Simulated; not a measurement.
Job for the program: R-B3LYP/def2-TZVPPD on CH4 (SMILES C) with ghost functions, monomers drawn apart or pushed together. Files ending in .json are basis or fitting sets from the Basis Set Exchange.

Input:
```yaml
crystal:
  periodic: [false, false, false]
  atoms:
    - {symbol: C, position_ang: [0.05535167, -0.12600641, 0.04638941]}
    - {symbol: H, position_ang: [-0.37250102, -1.04826816, 0.43674512]}
    - {symbol: H, position_ang: [-0.53475486, 0.72179821, 0.39153250]}
    - {symbol: H, position_ang: [1.07997198, -0.02251147, 0.39980190]}
    - {symbol: H, position_ang: [0.04670512, -0.15459481, -1.04226216]}
basis:
  gaussian:
    orbitals: def2-TZVPPD.json
    ghost_atoms:
      - {symbol: Si, position_ang: [0.98789177, 0.61641789, 7.28641194]}
      - {symbol: Si, position_ang: [-1.19759388, -0.13325473, 6.89005393]}
      - {symbol: H, position_ang: [1.71619978, -0.36186633, 8.13092956]}
      - {symbol: H, position_ang: [0.95846095, 1.92016557, 7.99357236]}
      - {symbol: H, position_ang: [1.72758590, 0.78560956, 6.01339907]}
      - {symbol: H, position_ang: [-1.18074033, -1.44471578, 6.19894846]}
      - {symbol: H, position_ang: [-1.93793400, 0.83878614, 6.05063272]}
      - {symbol: H, position_ang: [-1.91632877, -0.28829845, 8.17877504]}
hamiltonian:
  xc: {name: B3LYP}
scf: {lower_state_search: off}
```

The log:

```
WARN dft: RAYON_NUM_THREADS=1 ignored (pool sized by the plan → 1); use --threads N
Functional definition: B3LYP
these checks for a lower state are left out or cut short: stability, starts, cluster_reference, orbital_swaps, neighbouring_geometries, increment
integrals: 0.22 GiB planned
1326 factors; their error is unknown
mean field: 1.59 GiB planned
mean field evaluation 1: about -1097.5670 eV, gradient 5.0e1 eV
mean field evaluation 2: about -1095.4000 eV, gradient 5.4e1 eV
mean field evaluation 4: about -1103.1388 eV, gradient 6.3e-2 eV
mean field evaluation 8: about -1103.1265 eV, gradient 1.3e-3 eV
mean field -1103.12652147 eV, -40.5391519380 hartree, gradient 3.3e-6 eV, S^2 0.000000; 0 other end points of the search recorded, 0 dependent functions left out
reference -1103.12671277 eV, -40.5391589682 hartree; 5, 5 occupied and 298, 298 virtual orbitals, 1326 factors
Total energy: -1103.12671277 eV, -40.5391589682 hartree
Checks for a lower state left out: stability, starts, cluster_reference, orbital_swaps, neighbouring_geometries, increment
```

The calculation finished and met its thresholds.

Cost: very roughly 4 core-seconds.
